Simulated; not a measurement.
Input file:

```yaml
crystal:
  periodic: [false, false, false]
  atoms:
    - {symbol: N, position_ang: [0.003840, -0.003844, 0.003875]}
    - {symbol: H, position_ang: [0.594184, 0.588457, 0.594089]}
    - {symbol: H, position_ang: [-0.589080, -0.592091, 0.595559]}
    - {symbol: H, position_ang: [-0.653871, 0.654553, -0.659735]}
    - {symbol: H, position_ang: [0.595401, -0.597497, -0.583757]}
basis:
  gaussian: {orbitals: 6-31G}
total_charge: 1
correlation: {active_space: {window: {electrons: 2, orbitals: 2}, places: [1, 2]}}
```

```sh
$ dft run in.yaml --threads 1 --pin off --events-out ev --progress --plain --max-ram 2393MiB
```

(1) One thing in this input was set wrong on purpose, beside settings that are merely unusual. What is the gravest fault, and what does the program do?

Answers

(1) Two definitions of the active space. How the run ends: refused.
```
Error: invalid value for `correlation.active_space`: name one of window, places and ras
```

Time and hardware: the run behind this (5 atoms in its input) lasted 0.03 s of wall time on one thread of Arm Neoverse V2. The host was shared, so the time is rough. The program was a development build.
